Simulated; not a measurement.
in.yaml

```yaml
crystal:
  periodic: [false, false, false]
  atoms:
    - {symbol: Al, position_ang: [0.000000, 0.000000, 1.099642]}
    - {symbol: Na, position_ang: [0.000000, 0.000000, -5.198358]}
    - {symbol: H, position_ang: [0.000000, 1.310474, 2.049359]}
    - {symbol: H, position_ang: [0.000000, -1.310474, 2.049359]}
basis:
  gaussian: {orbitals: 6-31G}
magnetization: {spin_polarized: false}
correlation: {method: bccd, electrons: outside_noble_gas}
scf: {lower_state_search: light}
output: {forces: true}
```

```sh
$ dft run in.yaml --threads 1 --pin off --events-out ev --progress --plain --max-ram 2393MiB
```

The program prints:

```
334 factors; integrals over basis functions are off by at most 1.6e-4 eV
mean field evaluation 1: about -11013.0230 eV, gradient 7.9e0 eV
mean field evaluation 2: about -11013.0265 eV, gradient 7.9e0 eV
mean field evaluation 4: about -11014.2459 eV, gradient 1.7e0 eV
mean field evaluation 8: about -11014.3096 eV, gradient 6.5e-4 eV
mean field evaluation 16: about -11014.3064 eV, gradient 9.2e-2 eV
mean field evaluation 32: about -11008.8697 eV, gradient 4.9e0 eV
mean field -11014.30957301 eV, -404.7684110411 hartree, gradient 5.8e-6 eV, S^2 0.000000; 0 other end points of the search recorded, 0 dependent functions left out; unrestricted orbitals would lower it
mean field evaluation 64: about -11015.7749 eV, gradient 1.6e0 eV
unrestricted determinant -11015.97157158 eV, -404.8294883620 hartree, S^2 0.9948
10 core orbitals not correlated: weight in the atoms' cores, before any rotation towards them, 1.000 or more for the frozen orbitals, at most 0.000 for the correlated occupied ones
reference -11014.30957301 eV, -404.7684110411 hartree; 3, 3 occupied and 17, 17 virtual orbitals, 334 factors
second order -1.63269233 eV of doubles, -0.00000000 eV of singles
cycle   1  -1.89795693 eV  change   -5.3e-1 eV  update   1.6e-1
cycle   2  -2.20352658 eV  change   -3.1e-1 eV  update   1.2e-1
cycle   3  -2.37349046 eV  change   -1.7e-1 eV  update   9.3e-2
cycle   4  -2.49639967 eV  change   -1.2e-1 eV  update   6.8e-2
cycle   5  -2.57019703 eV  change   -7.4e-2 eV  update   5.3e-2
cycle   6  -2.71905313 eV  change   -1.5e-1 eV  update   3.8e-2
cycle   7  -2.75670120 eV  change   -3.8e-2 eV  update   2.0e-2
cycle   8  -2.70826951 eV  change    4.8e-2 eV  update   6.8e-3
cycle   9  -2.71983433 eV  change   -1.2e-2 eV  update   1.1e-2
cycle  10  -2.74817300 eV  change   -2.8e-2 eV  update   7.4e-3
cycle  11  -2.74462996 eV  change    3.5e-3 eV  update   3.0e-3
cycle  12  -2.73973845 eV  change    4.9e-3 eV  update   1.8e-3
cycle  13  -2.73913763 eV  change    6.0e-4 eV  update   9.7e-5
cycle  14  -2.73981444 eV  change   -6.8e-4 eV  update   2.4e-4
cycle  15  -2.73978310 eV  change    3.1e-5 eV  update   1.2e-5
cycle  16  -2.73978561 eV  change   -2.5e-6 eV  update   5.6e-6
cycle  17  -2.73978656 eV  change   -9.5e-7 eV  update   2.3e-6
cycle  18  -2.73978510 eV  change    1.5e-6 eV  update   1.1e-6
cycle  19  -2.73978735 eV  change   -2.2e-6 eV  update   7.1e-7
WARN: the results are in doubt because among natural orbitals full CI differs from the method by -0.129 eV
the calculation of the forces begins
Total energy: -11017.04936036 eV, -404.8690963690 hartree
Atom 0 at     0.000000     0.000000     1.099642 Å, force    -0.000000    -0.000000     0.098047 eV/Å
Atom 1 at     0.000000     0.000000    -5.198358 Å, force    -0.000000    -0.000000     0.062616 eV/Å
Atom 2 at     0.000000     1.310474     2.049359 Å, force     0.000000     0.386577    -0.080331 eV/Å
Atom 3 at     0.000000    -1.310474     2.049359 Å, force     0.000000    -0.386577    -0.080332 eV/Å
Dipole moment:     0.000000    -0.000000    -0.409568 e Å
In doubt: among natural orbitals full CI differs from the method by -0.129 eV
```

Forces (eV/Å):
```
Al   0.000  0.000  0.098
Na   0.000  0.000  0.063
H    0.000  0.387 -0.080
H    0.000 -0.387 -0.080
```

The singles that turn the determinant into the Brueckner one have T1 = 0.096.

Ran on 1 thread of AMD EPYC 7B13, shared host: 0.72 s wall, 0.16 GiB peak host memory.
